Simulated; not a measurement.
Geometry (Å), basis def2-TZVPD:
```xyz
4

C     -0.55928     0.10092     0.11076
O      0.70569    -0.12732    -0.05658
H     -1.30904    -0.70303    -0.10581
H     -0.98085     1.11611    -0.10612
```

Output of a run of the program:

```
WARN dft: RAYON_NUM_THREADS=1 ignored (pool sized by the plan → 1); use --threads N
Functional definition: wB97X
integrals: 0.02 GiB planned
460 factors; their error is unknown
integrals: 0.05 GiB planned
171 factors; integrals over basis functions are off by at most 2.8e-5 eV
mean field: 0.25 GiB planned
mean field evaluation 1: about -3112.5599 eV, gradient 4.1e1 eV
mean field evaluation 2: about -3108.5459 eV, gradient 6.5e1 eV
mean field evaluation 4: about -3115.5379 eV, gradient 1.5e0 eV
mean field evaluation 8: about -3115.5368 eV, gradient 4.6e-2 eV
mean field evaluation 16: about -3115.5368 eV, gradient 2.3e-5 eV
mean field -3115.53676016 eV, -114.4938641492 hartree, gradient 2.3e-5 eV, S^2 0.000000; 0 other end points of the search recorded, 0 dependent functions left out
reference -3115.53672681 eV, -114.4938629237 hartree; 8, 8 occupied and 87, 87 virtual orbitals, 460 factors
Total energy: -3115.53672681 eV, -114.4938629237 hartree
```

Q: Write an input that produces this run.

A: One answer among several that fit: 
Input:
```yaml
crystal:
  periodic: [false, false, false]
  atoms:
    - {symbol: C, position_ang: [-0.55927580, 0.10091771, 0.11075989]}
    - {symbol: O, position_ang: [0.70569207, -0.12732366, -0.05657837]}
    - {symbol: H, position_ang: [-1.30903640, -0.70302631, -0.10581391]}
    - {symbol: H, position_ang: [-0.98084542, 1.11610932, -0.10611847]}
basis:
  gaussian:
    orbitals: def2-TZVPD
hamiltonian:
  xc: {name: wB97X}
```
